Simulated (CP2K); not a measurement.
# C2H4Al− (SMILES C#[C][AlH3-]): AM05-D4/Ahlrichs-pTZV (ngrids 5)

What is the energy change on altering one bond length of C2H4Al− at AM05-D4/Ahlrichs-pTZV (ngrids 5)? 

Program for the calculation: CP2K 2026.2.

## Step 1: Starting point

C2H4Al−: 7 atoms, total charge -1, spin state singlet. SMILES: `C#[C][AlH3-]`. Geometry: a GFN2-xTB relaxation, a rough one for these elements and not checked as a minimum.

Bond lengths: C1–C2 1.212 Å, C2–Al3 2.015 Å, C1–H4 1.062 Å, Al3–H5 1.624 Å, Al3–H6 1.624 Å, Al3–H7 1.624 Å. Angles: C1–C2–Al3 179.0°, C2–C1–H4 179.4°, C2–Al3–H5 109.9°, C2–Al3–H6 109.8°, C2–Al3–H7 109.8°, H5–Al3–H6 109.1°, H5–Al3–H7 109.2°, H6–Al3–H7 109.1°.

## Step 2: Energy and forces at AM05-D4/Ahlrichs-pTZV (ngrids 5)

File molecule.inp:

```
&GLOBAL
   PROJECT molecule
   RUN_TYPE ENERGY_FORCE
   PRINT_LEVEL MEDIUM
&END
&FORCE_EVAL
   METHOD QUICKSTEP
   &DFT
      BASIS_SET_FILE_NAME EMSL_BASIS_SETS
      POTENTIAL_FILE_NAME POTENTIAL
      CHARGE -1
      &QS
         METHOD GAPW
         EPS_DEFAULT 1.0E-10
      &END
      &MGRID
         CUTOFF 220
         REL_CUTOFF 50
         NGRIDS 5
      &END
      &POISSON
         PERIODIC NONE
         POISSON_SOLVER WAVELET
      &END
      &SCF
         SCF_GUESS ATOMIC
         EPS_SCF 1.0E-06
         MAX_SCF 150
         ADDED_MOS 3
         &DIAGONALIZATION
            ALGORITHM STANDARD
         &END
         &MIXING
            METHOD PULAY_MIXING
            ALPHA 0.2
            NBUFFER 8
         &END
      &END
      &XC
         &XC_FUNCTIONAL
            &GGA_X_AM05
            &END
            &GGA_C_AM05
            &END
         &END
         &VDW_POTENTIAL
            POTENTIAL_TYPE PAIR_POTENTIAL
            &PAIR_POTENTIAL
               TYPE DFTD4
               REFERENCE_FUNCTIONAL AM05
            &END
         &END
      &END
      &PRINT
         &MOMENTS
            PERIODIC F
            REFERENCE COM
            MAX_MOMENT 1
         &END
         &MO ON
            ENERGIES T
            OCCUPATION_NUMBERS T
            NDIGITS 6
            &EACH
               QS_SCF 0
            &END
            ADD_LAST NUMERIC
         &END
         &HIRSHFELD OFF
         &END
      &END
   &END
   &SUBSYS
      &CELL
         ABC 14.8 14.8 14.8
         PERIODIC NONE
      &END
      &COORD
         C     -0.916000    -1.890510     0.036740
         C     -0.396540    -0.796130     0.007040
         Al     0.491510     1.012710    -0.020910
         H     -1.380740    -2.845310     0.060780
         H      0.284440     1.706620    -1.474090
         H     -0.163180     1.963600     1.120790
         H      2.080500     0.849040     0.269660
      &END
      &TOPOLOGY
         &CENTER_COORDINATES
         &END
      &END
      &KIND C
         BASIS_SET Ahlrichs-pTZV
         POTENTIAL ALL
      &END
      &KIND Al
         BASIS_SET Ahlrichs-pTZV
         POTENTIAL ALL
      &END
      &KIND H
         BASIS_SET Ahlrichs-pTZV
         POTENTIAL ALL
      &END
   &END
   &PRINT
      &FORCES ON
      &END
   &END
&END
```

Run with:

```bash
$ OMP_NUM_THREADS=1 cp2k.psmp -i molecule.inp -o molecule.out
```

What it wrote (excerpt; [...] marks lines left out):

```text
CP2K| version string:                                       CP2K version 2026.2
[...]
 GLOBAL| Method name                                                        CP2K
[...]
 GLOBAL| Run type                                                   ENERGY_FORCE
[...]
 DFT| Spin restricted Kohn-Sham (RKS) calculation                            RKS
 DFT| Multiplicity                                                             1
[...]
 DFT| Charge                                                                  -1
[...]
 FUNCTIONAL| GGA_X_AM05:
[...]
 FUNCTIONAL| GGA_C_AM05:
[...]
 QS| Method:                                                                GAPW
[...]
 QS| Density cutoff [a.u.]:                                                110.0
[...]
 QS| Relative density cutoff [a.u.]:                                        25.0
[...]
                             - Atoms:                                          7
[...]
                             - Spherical basis functions:                     84
[...]
 Number of electrons:                                                         30
[...]
     1 NoMix/Diag. 0.20E+00    3.1     0.92058986      -325.5024039986 -3.26E+02
[...]
   116 Pulay/Diag. 0.20E+00    2.8     0.00000072      -319.4434995111  1.34E-08
  *** SCF run converged in   116 steps ***
[...]
  Overlap energy of the core charge distribution:               0.00005608286670
  Self energy of the core charge distribution:               -169.80965531754757
  Core Hamiltonian energy:                                   -145.74104455440187
  Hartree energy:                                              51.09120430512048
  Exchange-correlation energy:                                 -9.19306925021619
  Dispersion energy:                                           -0.00163173522637
[...]
                     Mulliken Population Analysis
 #  Atom  Element  Kind  Atomic population                           Net charge
       1     C        1          6.003859                             -0.003859
       2     C        1          6.384994                             -0.384994
       3     Al       2         12.910520                              0.089480
       4     H        3          0.899895                              0.100105
       5     H        3          1.267114                             -0.267114
       6     H        3          1.266927                             -0.266927
       7     H        3          1.266692                             -0.266692
 # Total charge                             30.000000                 -1.000000
[...]
  Dipole moment [Debye]
    X= -0.1777272E+01 Y= -0.3647531E+01 Z=  0.7124921E-01  Total=      4.0581094
 ENERGY| Total FORCE_EVAL ( QS ) energy [hartree]           -319.443499566503647
 FORCES| Atomic forces [hartree/bohr]
 FORCES|   Atom     x               y               z               |f|
 FORCES|      1 -1.04305326E-02 -1.99181837E-02  6.06828377E-04   2.24921829E-02
 FORCES|      2  1.49986062E-02  3.23402806E-02  7.95482766E-05   3.56490990E-02
 FORCES|      3 -3.54383188E-03 -4.99685411E-03 -1.00933443E-03   6.20854664E-03
 FORCES|      4 -4.69922383E-03 -9.97705818E-03  2.29719731E-04   1.10307373E-02
 FORCES|      5 -1.82892459E-03  1.62767012E-03 -6.92695499E-03   7.34690279E-03
 FORCES|      6 -3.97835948E-03  2.83808365E-03  5.47607802E-03   7.33958401E-03
 FORCES|      7  6.74506638E-03 -2.47599117E-03  1.39279766E-03   7.31890280E-03
 FORCES| Sum    -2.73719981E-03 -5.62052828E-04 -1.51317349E-04
 FORCES| Total atomic force                                       2.79840367E-03
[...]
```

It took 5.9 min on 1 thread of Arm Neoverse V1, shared host; peak memory 1.6 GiB.

## Step 3: The distorted shape

File gas.inp:

```
&GLOBAL
  PROJECT gas
  RUN_TYPE ENERGY_FORCE
  PRINT_LEVEL MEDIUM
&END GLOBAL
&FORCE_EVAL
  METHOD QS
  &DFT
    BASIS_SET_FILE_NAME EMSL_BASIS_SETS
    POTENTIAL_FILE_NAME POTENTIAL
    CHARGE -1
    MULTIPLICITY 1
    ! Quickstep
    &QS
      METHOD GAPW
      EPS_DEFAULT 1.0E-10
    &END QS
    &MGRID
      CUTOFF 220
      REL_CUTOFF 50
      NGRIDS 5
    &END MGRID
    ! isolated system
    &POISSON
      PERIODIC NONE
      POISSON_SOLVER WAVELET
    &END POISSON
    &SCF
      SCF_GUESS ATOMIC
      EPS_SCF 1.0E-06
      MAX_SCF 150
      ADDED_MOS 3
      &DIAGONALIZATION
        ALGORITHM STANDARD
      &END DIAGONALIZATION
      &MIXING
        METHOD PULAY_MIXING
        ALPHA 0.2
        NBUFFER 8
      &END MIXING
    &END SCF
    &XC
      &XC_FUNCTIONAL
        &GGA_X_AM05
        &END GGA_X_AM05
        &GGA_C_AM05
        &END GGA_C_AM05
      &END XC_FUNCTIONAL
      &VDW_POTENTIAL
        POTENTIAL_TYPE PAIR_POTENTIAL
        &PAIR_POTENTIAL
          TYPE DFTD4
          REFERENCE_FUNCTIONAL AM05
        &END PAIR_POTENTIAL
      &END VDW_POTENTIAL
    &END XC
    ! extra output
    &PRINT
      &MOMENTS
        PERIODIC F
        REFERENCE COM
        MAX_MOMENT 1
      &END MOMENTS
      &MO ON
        ENERGIES T
        OCCUPATION_NUMBERS T
        NDIGITS 6
        &EACH
          QS_SCF 0
        &END EACH
        ADD_LAST NUMERIC
      &END MO
      &HIRSHFELD OFF
      &END HIRSHFELD
    &END PRINT
  &END DFT
  &SUBSYS
    &CELL
      ABC [angstrom] 14.8 14.8 14.8
      PERIODIC NONE
    &END CELL
    &COORD
      C     -0.874591    -2.029276     0.327343
      C     -0.355131    -0.934896     0.297643
      Al     0.532919     0.873944     0.269693
      H     -1.339331    -2.984076     0.351383
      H      0.284440     1.706620    -1.474090
      H     -0.121771     1.824834     1.411393
      H      2.121909     0.710274     0.560263
    &END COORD
    &TOPOLOGY
      &CENTER_COORDINATES
      &END CENTER_COORDINATES
    &END TOPOLOGY
    &KIND C
      BASIS_SET Ahlrichs-pTZV
      POTENTIAL ALL
    &END KIND
    &KIND Al
      BASIS_SET Ahlrichs-pTZV
      POTENTIAL ALL
    &END KIND
    &KIND H
      BASIS_SET Ahlrichs-pTZV
      POTENTIAL ALL
    &END KIND
  &END SUBSYS
  ! extra output
  &PRINT
    &FORCES ON
    &END FORCES
  &END PRINT
&END FORCE_EVAL
```

Run with:

```bash
$ OMP_NUM_THREADS=1 cp2k.psmp gas.inp > gas.out
```

What it wrote (excerpt; [...] marks lines left out):

```text
CP2K| version string:                                       CP2K version 2026.2
[...]
 GLOBAL| Method name                                                        CP2K
[...]
 GLOBAL| Run type                                                   ENERGY_FORCE
[...]
 DFT| Spin restricted Kohn-Sham (RKS) calculation                            RKS
 DFT| Multiplicity                                                             1
[...]
 DFT| Charge                                                                  -1
[...]
 FUNCTIONAL| GGA_X_AM05:
[...]
 FUNCTIONAL| GGA_C_AM05:
[...]
 QS| Method:                                                                GAPW
[...]
 QS| Density cutoff [a.u.]:                                                110.0
[...]
 QS| Relative density cutoff [a.u.]:                                        25.0
[...]
                             - Atoms:                                          7
[...]
                             - Spherical basis functions:                     84
[...]
 Number of electrons:                                                         30
[...]
     1 NoMix/Diag. 0.20E+00    3.2     0.93240021      -325.4536080848 -3.25E+02
[...]
    68 Pulay/Diag. 0.20E+00    2.8     0.00000048      -319.4337092327  2.12E-08
  *** SCF run converged in    68 steps ***
[...]
  Overlap energy of the core charge distribution:               0.00005608089746
  Self energy of the core charge distribution:               -169.80965531754757
  Core Hamiltonian energy:                                   -145.83966601779156
  Hartree energy:                                              51.17878940109286
  Exchange-correlation energy:                                 -9.15067628004500
  Dispersion energy:                                           -0.00175096213480
[...]
  Dipole moment [Debye]
    X= -0.1688932E+01 Y= -0.4154965E+01 Z=  0.9664613E+00  Total=      4.5880581
 ENERGY| Total FORCE_EVAL ( QS ) energy [hartree]           -319.433709149196432
[...]
```

Wall time 3.6 min (1 thread of Arm Neoverse V1, shared host); peak memory 1.6 GiB.

## Step 4: What came out

At AM05-D4/Ahlrichs-pTZV (ngrids 5):

```
                                                              quantity          value
                                             first shape: total energy  -319.44350 Eh
                                              first shape: HOMO energy       -1.14 eV
                                              first shape: LUMO energy        4.39 eV
    first shape: HOMO–LUMO gap (to an unbound level, set by the basis)        5.53 eV
                                        first shape: dispersion energy   -4.28 kJ/mol
                                 first shape: largest force on an atom     1.833 eV/Å
                                         distorted shape: total energy  -319.43371 Eh
                                          distorted shape: HOMO energy       -0.91 eV
                                          distorted shape: LUMO energy        4.11 eV
distorted shape: HOMO–LUMO gap (to an unbound level, set by the basis)        5.02 eV
                                    distorted shape: dispersion energy   -4.60 kJ/mol
                             distorted shape: largest force on an atom     1.888 eV/Å
    energy change with the Al3–H5 bond stretched from 1.624 to 1.948 Å       0.266 eV
```

What this shows: With the Al3–H5 bond stretched from 1.624 to 1.948 Å the energy rises by 0.27 eV (25.7 kJ/mol). The first shape isn't relaxed at this level, so the change isn't measured from a minimum. The largest force (first shape) is 1.83 eV/Å: the shape isn't a stationary point for this species at this level.
